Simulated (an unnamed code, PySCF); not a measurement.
Species: C2H10P2Si (charge 0, singlet). SMILES: C[Si](C)(P)P
Geometry: optimised at B3LYP-D3(BJ)/def2-TZVP (unnamed code).

Wanted: enthalpy of formation at 298 K, in kcal/mol. Conventions: non-relativistic; no spin-orbit coupling; frozen cores in correlated levels; dispersion terms only where a functional's name holds one; open shells spin-unrestricted. CBS marks a two-point X^-3 extrapolation of the correlation energy; Hartree-Fock from the larger set. First-principles rows: single points at B3LYP-D3(BJ) geometries (unnamed code), with unscaled harmonic terms from B3LYP/6-31G* (unnamed code) at its own minima, enthalpies of formation by atomisation with measured atoms.

```
species       coefficient  E at BP86/def2-SVP (PySCF), Eh  E at PBE/def2-TZVPD (unnamed code), Eh  H(298 K) - E, kcal/mol
------------  -----------  ------------------------------  --------------------------------  ----------------------
C[Si](C)(P)P           +1                     -1054.19054                       -1053.93278                   76.64
C atom                 -2                       -37.80175                         -37.79605                       -
H atom                -10                        -0.49913                          -0.49962                       -
P atom                 -2                      -341.17839                        -341.10318                       -
Si atom                -1                      -289.29781                        -289.22297                       -
```

The atoms take no thermal term, since their enthalpies of formation at 0 K are used: the result is the sum of coefficient times E, plus the molecule's thermal term, plus number times (enthalpy of formation minus H(298) - H(0)) over the atoms. Measured values of the atoms (G2/97 table in ASE), kcal/mol:

```
atom  number  enthalpy of formation of the gas at 0 K  H(298) - H(0) of the element's standard state
----  ------  ---------------------------------------  ---------------------------------------------
C          2                                   169.98                                           0.25
H         10                                    51.63                                           1.01
P          2                                    75.42                                           1.28
Si         1                                   106.60                                           0.76
```

Coupled cluster (unnamed code) is a level with limits of its own, used here on species with T1 under 0.025 (0.045 for open shells) and stable references: CCSD(T)/CBS(cc-pV(T+d)Z,cc-pV(Q+d)Z). Value to compare with, CCSD(T)/CBS(cc-pV(T+d)Z,cc-pV(Q+d)Z) (unnamed code): -25.2 kcal/mol. 1 Eh = 627.5095 kcal/mol.

Question: Work the quantity out at each level, and compare with CCSD(T)/CBS(cc-pV(T+d)Z,cc-pV(Q+d)Z) (unnamed code).

Answer: 
- BP86/def2-SVP: the sum of coefficient times E is -1.94115 Eh, or -1218.09 kcal/mol; the thermal terms add 76.64; the atoms' measured terms add 1099.78. Result: -41.7 kcal/mol. Its difference against CCSD(T)/CBS(cc-pV(T+d)Z,cc-pV(Q+d)Z) (unnamed code) is -16.5 kcal/mol.
- PBE/def2-TZVPD: the sum of coefficient times E is -1.91515 Eh, or -1201.77 kcal/mol; the thermal terms add 76.64; the atoms' measured terms add 1099.78. Result: -25.4 kcal/mol. Its difference against CCSD(T)/CBS(cc-pV(T+d)Z,cc-pV(Q+d)Z) (unnamed code) is -0.2 kcal/mol.
